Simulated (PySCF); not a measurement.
**[CH3]− (SMILES [CH3-]) at B3LYP/SBKJC (core potential)**

What is the vertical ionisation energy of [CH3]− at B3LYP/SBKJC (core potential)? 

Program for the calculation: PySCF 2.14.0.

5 further runs of the same task are left out: 5 set aside as unsound or not needed.

## Step 1: The system as given

[CH3]−: 4 atoms, total charge -1, spin state singlet. SMILES: `[CH3-]`. The coordinates come from a GFN2-xTB relaxation.

Bond lengths: C1–H2 1.146 Å, C1–H3 1.147 Å, C1–H4 1.146 Å. Angles: H2–C1–H3 101.8°, H2–C1–H4 101.8°, H3–C1–H4 101.8°.

## Step 2: The energy at B3LYP/SBKJC (core potential)

input.py reads:

```python
# methane, ion(1-)
from pyscf import gto, dft

molecule = gto.M(
    atom='''
C     -0.313128    -0.331949     0.559038
H      0.268625     1.731480     0.869255
H     -1.485646    -0.193659    -1.258085
H      1.530149    -1.205872    -0.170227
''',
    basis='sbkjc',
    max_memory=1860,
    charge=-1,
    verbose=3,
    ecp={'C': 'sbkjc'},
    unit='bohr',
)

mf = dft.RKS(molecule)
mf.xc = 'b3lyp'
mf.conv_tol = 1e-10
mf.grids.level = 5
mf.kernel()
if not mf.converged:
    mf = mf.newton().run(mf.mo_coeff, mf.mo_occ)

energy = mf.e_tot
print(f'total energy: {energy:.8f} hartree')
```

The run is started by

```bash
$ OMP_NUM_THREADS=1 python input.py
```

The log of the run:

```text
converged SCF energy = -7.33566428894504
total energy: -7.33566429 hartree
```

Run time: 1.6 s. Hardware: 1 thread of Arm Neoverse V1, shared host; peak memory 0.16 GiB.

## Step 3: Doublet neutral CH3, same level

run.py reads:

```python
from pyscf import gto, dft

system = gto.Mole()
system.atom = '''
C     -0.313128    -0.331949     0.559038
H      0.268625     1.731480     0.869255
H     -1.485646    -0.193659    -1.258085
H      1.530149    -1.205872    -0.170227
'''
system.unit = 'bohr'
system.ecp = {'C': 'sbkjc'}
system.spin = 1
system.verbose = 3
system.max_memory = 1860
system.basis = 'sbkjc'
system.build()

calc0 = dft.UKS(system, xc='b3lyp')
calc0.grids.level = 5
calc0.conv_tol = 1e-10
calc0.kernel()
if not calc0.converged:
    calc0 = calc0.newton().run(calc0.mo_coeff, calc0.mo_occ)

energy = calc0.e_tot
print('Final energy', energy)
```

The run is started by

```bash
$ OMP_NUM_THREADS=1 python run.py
```

The log of the run:

```text
WARN: HOMO -0.125536115275446 >= LUMO -0.125536115275445

converged SCF energy = -7.34157376035414  <S^2> = 0.75237815  2S+1 = 2.0023767
Final energy -7.3415737603541436
```

It took 2.4 s on 1 thread of Arm Neoverse V1, shared host; peak memory 0.17 GiB.

## Step 4: What came out

At B3LYP/SBKJC (core potential):

| quantity | value |
| --- | --- |
| singlet [CH3]−: total energy | -7.33566 Eh |
| singlet [CH3]−: HOMO energy | 3.15 eV |
| singlet [CH3]−: LUMO energy | 12.08 eV |
| singlet [CH3]−: HOMO–LUMO gap (to an unbound level, set by the basis) | 8.93 eV |
| doublet neutral CH3: total energy | -7.34157 Eh |
| doublet neutral CH3: dipole moment | 1.10 D |
| doublet neutral CH3: HOMO energy (highest over α and β) | -7.74 eV |
| doublet neutral CH3: LUMO energy (lowest over α and β) | -2.67 eV |
| doublet neutral CH3: ⟨S²⟩ | 0.752 |
| vertical detachment energy (to the doublet neutral) | -0.161 eV |

**Reading.** The species is unbound against losing an electron at this level, by 0.16 eV (−15.5 kJ/mol); missing correlation or diffuse functions can give that sign where the real anion is bound. Mulliken charges (singlet [CH3]−) run from -1.04 on C1 to +0.01 on H2. The HOMO (singlet [CH3]−) lies at positive energy, 3.15 eV; only total energies tell whether the electron is bound.
